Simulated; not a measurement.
System: boron atom, B, charge 0, multiplicity 2.

Basis-set convergence of Hartree-Fock and CCSD(T) correlation energies (hartree) with the program. Valence correlation only, unless marked. Open shells are spin-unrestricted. No spin-orbit coupling. Non-relativistic.

```
basis    functions      E(HF)  E(corr, CCSD(T))
-------  ---------  ---------  ----------------
cc-pVDZ         14  -24.52996          -0.05945
cc-pVTZ         30  -24.53207          -0.06603
cc-pVQZ         55  -24.53297          -0.06787
cc-pV5Z         91  -24.53312          -0.06843
```

Extrapolating the two largest sets (X = 4 and 5) as X^-3: E(corr) = (125·(-0.06843) - 64·(-0.06787))/61 = -0.0690 Eh, an estimate of the basis-set limit. The largest set recovers 99.1 % of it, the smallest 86.1 %.
